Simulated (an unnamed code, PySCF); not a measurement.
Dimer: C2H2 (SMILES C#C) (first 4 atoms) with C2H2 (SMILES C#C); geometry from B3LYP-D3(BJ)/def2-TZVP.
(charge 0, multiplicity 1):
```xyz
8

C      0.0274    -0.0638    -1.1616
C     -0.0176     0.0086     0.0329
H      0.0669    -0.1278    -2.2216
H     -0.0559     0.0714     1.0955
C     -0.3576     0.5095     3.8043
C      0.3464    -0.4551     3.7201
H     -0.9822     1.3662     3.8830
H      0.9710    -1.3121     3.6451
```

Counterpoise-corrected where a basis set is named; no monomer relaxation. Rows marked so take none.

Cores are frozen in the correlated methods. Rows in 6-31G* carry no dispersion term and start afresh at each structure (6-31G* with six Cartesian d functions).

Codes used: unnamed code (Gaussian basis) for Hartree–Fock, density functionals and correlated methods; PySCF for 6-31G* rows. Values without a source in brackets are computed.

Task: Predict the interaction energy from M06-2X/6-31G* (no counterpoise).

Result: -2.0 kcal/mol

Task: What interaction energy does HF/aug-cc-pVTZ give?

Result: -0.4 kcal/mol

Task: What interaction energy does CCSD/aug-cc-pVDZ give?

Result: -1.0 kcal/mol

The unnamed code is a first-principles code.
